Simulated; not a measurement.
# What a trial cell of GaAg₃ relaxes into

Theory: DFT PBE, scalar-relativistic, plane waves, PAW. Cutoff 420 eV, Γ-centred k mesh, Gaussian smearing, no spin polarisation in the final step.

The start puts GaAg₃ on the Li3N structure type (P6/mmm, No. 191), with Ga in place of N, Ag in place of Li, at a guessed volume.

```
Ga Ag
1.0
     4.24229    0.00000    0.00000
    -2.12114    3.67393    0.00000
     0.00000    0.00000    4.47729
Ga Ag
1 3
Direct
  0.00000 0.00000 0.00000
  0.00000 0.00000 0.50000
  0.33333 0.66667 0.00000
  0.66667 0.33333 0.00000
```

Cell and atoms relax at zero pressure; the relaxation can't lower the symmetry of the start. After a coarse first stage the cell is made exact in the group found at 0.06 Å.

The zero of energy is the elements' standard structures at the same level; no fitted shifts are applied.

**Question.** Describe the relaxed structure.

**Answer.** It keeps P6/mmm (No. 191). The result has the Li3N structure. Conventional cell: a = 4.711 Å, c = 5.060 Å. Around Ga lie 2 Ag at 2.53 Å and 6 Ag at 2.72 Å; Ag on Wyckoff site b (1 atom of the primitive cell) is coordinated by 2 Ga at 2.53 Å; around Ag on Wyckoff site c (2 atoms of the primitive cell) lie 3 Ag at 2.72 Å and 3 Ga at 2.72 Å.

```cif
data_structure
_symmetry_space_group_name_H-M 'P6/mmm'
_symmetry_Int_Tables_number 191
_cell_length_a 4.7112
_cell_length_b 4.7112
_cell_length_c 5.0600
_cell_angle_alpha 90.000
_cell_angle_beta 90.000
_cell_angle_gamma 120.000
_cell_volume 97.26
loop_
_atom_site_label
_atom_site_type_symbol
_atom_site_symmetry_multiplicity
_atom_site_Wyckoff_symbol
_atom_site_fract_x
_atom_site_fract_y
_atom_site_fract_z
_atom_site_occupancy
Ga1 Ga 1 a 0.00000 0.00000 0.00000 1
Ag1 Ag 1 b 0.00000 0.00000 0.50000 1
Ag2 Ag 2 c 0.33333 0.66667 0.00000 1
```

**Question.** What are its volume, energy, density and gap?

**Answer.** The volume per atom is 24.32 Å³. The density is 6.72 g/cm³ and the energy over the elements is 0.32 eV/atom. The gap on the 12×12×10 mesh is 0 eV (a metal).

The final run used a 12×12×10 mesh on its 4-atom cell and 0.10 eV smearing. For metals, differences of a few meV/atom aren't resolved. Symmetry constrained the relaxation, so the result can be a saddle point. The steps took roughly 110 core-seconds in all.

Cost: 3 runs of about 1.9 core-minutes in all, on Intel Xeon Platinum 8375C (Ice Lake) (shared hosts).